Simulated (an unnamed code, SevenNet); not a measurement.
For CdCl2 (R-3m, No. 166), the machine-learned potential SevenNet-0 (trained on PBE and PBE+U data) gives:

| Property | Value |
|---|---|
| lattice constant a | 3.908 Å |
| c axis length | 19.966 Å |

Question: What does LDA in the unnamed code (plane waves, PAW) give for the same quantities?

Answer: 
- lattice constant a: 3.767 Å (falls by 3.6 %)
- lattice parameter c: 17.009 Å (drops by 15 %)

Changes are worked out from the printed values.

Unless a cell is named, each level is at its own relaxed cell (SevenNet-0 29.34, LDA 23.23 Å³/atom).

Caveats: both levels keep the same layered structure, and the long c of SevenNet-0 is mostly a wider gap between the layers, as expected from PBE training data without a dispersion correction. The unnamed code's density-functional and Hartree–Fock values are scalar-relativistic unless marked +SOC, with PAW data made under PBE.

The unnamed code is a quantum-chemistry and plane-wave program.
